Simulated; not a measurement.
For Cs2AgBiBr6 (Fm-3m, No. 225), PBE (plane waves, PAW) gives:

```
Item                        Value
-------------------  ------------
lattice parameter a      11.478 Å
cohesive energy      2.62 eV/atom
```

Task: What does PBE-D3(BJ) (plane waves, PAW) give for the same quantities?

Result: 
- lattice constant a: 11.305 Å (drops by 1.5 %)
- cohesive energy: 2.86 eV/atom (goes up by 0.24 eV/atom)

Changes are worked out from the printed values.

Unless a cell is named, each level is at its own relaxed cell (PBE 37.80, PBE-D3(BJ) 36.12 Å³/atom).

Levels without +SOC leave out spin–orbit coupling, which shifts energies and cells of such heavy elements.

The program's density-functional and Hartree–Fock values are scalar-relativistic unless marked +SOC, with PAW data made under PBE.
